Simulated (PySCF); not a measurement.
Structure problem from calculated spectra and properties.

Elements present: C, Cl, F and H. Monoisotopic mass: 79.9829 u.

- Rotational structure: rotational constants A, B, C: 10.728, 5.075, 3.445 GHz [GFN2-xTB]
- 1H NMR: chemical shifts (computed TMS as zero) by class: 5.09 (1 H), 4.76 (1 H) ppm [GIAO PBE0/pcSseg-1]
- Dipole: 1.39 D [PBE0/pcSseg-1]
- NMR, other nuclei: isotropic shieldings of nuclei other than C and H, by class: 231 (1 F), 677 (1 Cl) ppm [GIAO PBE0/pcSseg-1]
- 13C NMR: chemical shifts (computed TMS as zero) by class: 167.4 (1 C), 96.4 (1 C) ppm [GIAO PBE0/pcSseg-1]

The electronic properties come from PySCF, for the isolated species, density fitting. Levels stand in brackets. Geometry: GFN2-xTB; no solvent, vibrations or thermal averaging. NMR values are class means; diastereotopic atoms form classes of their own.

Q: Which formula fits the mass and the elements?

A: C2H2ClF (calculated 79.9829). No other formula that holds each of these elements comes within 0.0003 u with a fitting electron parity and a possible valence count.

Q: Propose a structure and show how it fits.

A: Numbering: `[CH2:1]=[C:2]([F:3])[Cl:4]`. Its formula, C2H2ClF, gives 1 degree of unsaturation: 0 rings and 1 π bond in the structure found. 2 carbons fall into 2 classes; from least to most shielded: vinylic C–F carbon [C2] (167.4 ppm), terminal =CH2 carbon [C1] (96.4 ppm). Hydrogen classes from least to most shielded: 1 H on a terminal =CH2 carbon, C1 (5.09 ppm), 1 H on a terminal =CH2 carbon, C1 (4.76 ppm). The other shieldings belong to: 231 ppm, vinyl fluorine [F3]; 677 ppm, vinyl chlorine [Cl4]. The optimised geometry has point group Cs and is an asymmetric top. Structure: 1-chloro-1-fluoroethylene (`C=C(F)Cl`). Computed isomers that give other values at the same levels: `F/C=C/Cl` (rotational constant A: 55.190 GHz; this holds for the one conformer computed); `F/C=C\Cl` (rotational constant A: 16.761 GHz; this holds for the one conformer computed). The assignments are read from this structure; whether some other isomer fits the data as well wasn't checked.

Run times: 3 timed runs behind this (inputs of 6 atoms) took 3.8 to 6.4 s of wall time each, on one thread (processor not recorded). Of these: PBE0/pcSseg-1 NMR shielding, 3.8 s.
